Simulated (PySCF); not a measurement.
## Spectroscopy problems

- B3LYP/pcJ-1 coupling constants (spin–dipole term left out of most H,H and C,H couplings)
- structure optimised with PBE0-D3(BJ)/def2-SVP
- shielding tensors at PBE0/pcSseg-1 (GIAO)
- program: PySCF 2.14
- in vacuum, relativity neglected, a single conformation, one averaged value for each set of equivalent atoms

Chemical shifts δ = σref − σ; TMS for $^{1}$H, $^{13}$C, all at this level. Multiplet labels drop J under 1 Hz and among equivalent protons, and merge close values. Unscaled 3J(H,H) run several per cent high. One-bond C–F couplings are unscaled and too large by tens of Hz. Shifts are as computed. Against solution values, carbons near 30 ppm lie about +2 ppm off and those near 130 ppm about +5 ppm. Of 1211 compounds with measured shifts, 218 miss one by over three times the rms of a fit or turn the order of signals round; such compounds aren't used in these exercises.

**Question.** C$_{4}$H$_{5}$F. $^{1}$H NMR (400 MHz, computed): δ 6.29 (m, 1H), 6.02 (m, 1H), 4.63 (m, 1H), 1.51 (m, 1H), 1.40 (m, 1H). $^{13}$C{$^{1}$H} NMR (computed): δ 139.9 (C), 118.7 (CH2, d, J = 1.8 Hz), 67.0 (CH, d, J = 302.2 Hz), 14.3 (CH2, d, J = 13.0 Hz). What is it?

**Answer.** SMILES C=C1C[C@@H]1F. The formula gives 2 degrees of unsaturation (1 ring in the answer). 4 carbon signals for 4 carbons: no two carbons are equivalent. Carbon types of the structure: 1 × C, 1 × CH, 2 × CH2, which accounts for all hydrogens. δC 139.9: fully substituted alkene carbon; the olefinic region. δC 118.7: terminal =CH2 carbon; as expected for a trigonal carbon in a double bond. δC 67.0, 14.3: three-membered-ring carbon. δH 6.29, 6.02: hydrogen on a terminal =CH2 carbon; a vinylic proton, deshielded by the sp2 carbon and the C=C anisotropy.

The shifts were computed for this structure.

**Question.** C$_{4}$H$_{5}$F. $^{1}$H NMR (300 MHz, computed): δ 5.32 (dd, J = 6.4, 2.6 Hz, 1H), 2.47 (dqd, J = 6.3, 5.3, 2.6 Hz, 1H), 1.25 (dd, J = 6.3, 5.3 Hz, 3H). $^{13}$C{$^{1}$H} NMR (computed): δ 159.0 (C, d, J = 508.7 Hz), 81.1 (CH, d, J = 31.4 Hz), 29.9 (CH, d, J = 15.7 Hz), 24.4 (CH3, d, J = 3.6 Hz). Give a structure.

**Answer.** `C[C@@H]1C=C1F`. Rings plus π bonds: 2 (1 ring in the answer). 4 carbon signals for 4 carbons: no two carbons are equivalent. Carbon types of the structure: 1 × C, 2 × CH, 1 × CH3, which accounts for all hydrogens. δC 159.0: fully substituted alkene carbon; as expected for a trigonal carbon in a double bond. δC 81.1: alkene CH. δC 24.4: methyl carbon; saturated and bonded to C and H only. δH 5.32: hydrogen on an alkene CH; a vinylic proton, deshielded by the sp2 carbon and the C=C anisotropy. The protons at 1.25 and 2.47 share a coupling of 5.3 Hz (vicinal).

This is the structure that produced the data.

Wall-clock times with 10 atoms in the input: PBE0/pcSseg-1 NMR shielding (2 runs), 6.6 to 9.9 s each; B3LYP/pcJ-1 indirect spin-spin coupling (2 runs), 16 to 23 s each. They ran on one thread (processor not recorded). This isn't a like-for-like benchmark.
